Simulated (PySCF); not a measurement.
Ranking problems on computed properties.

Species are written as SMILES; each is one conformer at its optimised geometry, gas phase (atoms past krypton carry core potentials, spin–orbit coupling is left out); the electronic structure was computed with PySCF and density fitting.

Dipoles, sizes and rotational constants follow the conformer. The torsions of the flexible species, by atom-mapped SMILES:
- `[CH2:1]=[CH:2][C@H:3]([CH3:4])[C:5](=[O:6])[OH:7]`: C1–C2–C3–C4 -122°, C2–C3–C5–O6 81°, H–O7–C5–C3 177°
- `[O:1]=[C:2]([OH:3])[c:4]1[cH:5][cH:6][cH:7][c:8]([F:9])[cH:10]1`: O1–C2–C4–C5 -1°, H–O3–C2–O1 0°
- `[F:1][CH2:2][CH:3]1[CH2:4][CH2:5]1`: F1–C2–C3–C4 -150°
- `[CH3:1][CH2:2]/[CH:3]=[CH:4]/[F:5]`: C1–C2–C3–C4 119°
- `[O:1]=[C:2]([F:3])[c:4]1[cH:5][cH:6][c:7]([OH:8])[cH:9][cH:10]1`: O1–C2–C4–C5 180°, H–O8–C7–C6 180°
- `[CH3:1]/[CH:2]=[CH:3]\[CH2:4][F:5]`: C2–C3–C4–F5 -135°
- `[CH2:1]=[C:2]([F:3])[CH2:4][CH3:5]`: C1–C2–C4–C5 -120°
- `[CH2:1]=[CH:2][C@H:3]([CH3:4])[F:5]`: C1–C2–C3–C4 120°

The conformers of `O=C1CCCCO1` aren't listed.

**Question.** Rank by lowest triplet excitation (Tamm–Dancoff), highest first (TDA CAM-B3LYP/def2-SVPD at PBE0-D3(BJ)/def2-SVP geometries).
A. `C=C[C@@H](C(=O)O)C`
B. `FC1CCC1`
C. `FCC1CC1`
D. `[Na][Na]`
E. `[H][In]([H])([H])(<-[NH](C)C)<-[NH](C)C`
F. `O=C(O)c1cccc(F)c1`

**Answer.** B (8.30 eV), C (8.12 eV), E (6.14 eV), A (4.32 eV), F (3.78 eV), D (0.96 eV).

**Question.** Give the two extremes of that set in kJ/mol.

**Answer.** `[Na][Na]`: 93 kJ/mol; `FC1CCC1`: 801 kJ/mol.

**Question.** Rank by HOMO energy, lowest first (CAM-B3LYP/def2-SVPD at PBE0-D3(BJ)/def2-SVP geometries).
A. `OC(=O)[C@H](C=C)C`
B. `[H][In]([H])([H])(<-[NH](C)C)<-[NH](C)C`
C. `FC1CCC1`
D. `C1CC(=O)OCC1`
E. `C=CC#CC1CCC1`
F. `O=C(O)c1cccc(F)c1`
G. `C/C=C(\C)F`

**Answer.** C (-10.20 eV), D (-9.24 eV), A (-9.07 eV), F (-8.82 eV), G (-8.22 eV), B (-8.10 eV), E (-7.91 eV).

**Question.** Rank by electronic spatial extent ⟨r²⟩ about the centre of nuclear charge, highest first (CAM-B3LYP/def2-SVPD at PBE0-D3(BJ)/def2-SVP geometries).
A. `FCC1CC1`
B. `n1cnoc1`
C. `O=C(F)c1ccc(O)cc1`
D. `CC/C=C/F`
E. `O=C(O)c1cccc(F)c1`
F. `C/C=C(\C)F`

**Answer.** C (1576 bohr²), E (1491 bohr²), D (592 bohr²), F (484 bohr²), A (453 bohr²), B (253 bohr²).

**Question.** By how much do the two ends of that ranking differ?

**Answer.** By 1323 bohr², between `O=C(F)c1ccc(O)cc1` and `c1ncon1`.

**Question.** Rank by HOMO–LUMO gap, lowest first (CAM-B3LYP/def2-SVPD at PBE0-D3(BJ)/def2-SVP geometries).
A. `O=C(F)c1ccc(O)cc1`
B. `O=C(O)c1cccc(F)c1`
C. `C=C[C@H](C)C(=O)O`
D. `C/C=C(\C)F`

**Answer.** A (7.84 eV), B (8.06 eV), D (9.59 eV), C (9.69 eV).

**Question.** Give the two extremes of that set in kcal/mol.

**Answer.** `O=C(F)c1ccc(O)cc1`: 181 kcal/mol; `C=C[C@H](C)C(=O)O`: 223 kcal/mol.

**Question.** Rank by dipole moment, highest first (CAM-B3LYP/def2-SVPD at PBE0-D3(BJ)/def2-SVP geometries).
A. `C/C=C\CF`
B. `FCC1CC1`
C. `[H][In]([H])([H])(<-[NH](C)C)<-[NH](C)C`
D. `C=C[C@H](C)C(=O)O`
E. `CC/C=C/F`
F. `O=C(O)c1cccc(F)c1`
G. `O=C(F)c1ccc(O)cc1`
H. `C1=NC=NO1`

**Answer.** G (4.41 D), A (2.33 D), B (2.00 D), E (1.82 D), D (1.60 D), H (1.22 D), F (0.64 D), C (0.14 D).

**Question.** By how much do the two ends of that ranking differ?

**Answer.** By 4.27 D, between `O=C(F)c1ccc(O)cc1` and `[H][In]([H])([H])(<-[NH](C)C)<-[NH](C)C`.

**Question.** Rank by smallest rotational constant, highest first (PBE0-D3(BJ)/def2-SVP).
A. `O=C(O)c1cccc(F)c1`
B. `C=C(F)CC`
C. `[Na][Na]`
D. `C=C[C@H](C)F`

**Answer.** C (4.498 GHz), D (3.055 GHz), B (2.982 GHz), A (0.693 GHz).

**Question.** By how much do the two ends of that ranking differ?

**Answer.** By 3.805 GHz, between `[Na][Na]` and `O=C(O)c1cccc(F)c1`.

Wall times: PBE0-D3(BJ)/def2-SVP geometry optimisation (4 runs, 2 to 15 atoms), 1.4 s to 2 min each; TDDFT CAM-B3LYP/def2-SVPD (13 runs, 2 to 24 atoms), 1.6 s to 6.1 min each. They ran on one thread of various AMD EPYC, Arm Neoverse and Intel Xeon processors (where recorded). The times give a sense of scale, and aren't a controlled comparison. Some hosts were shared, so the times are rough.
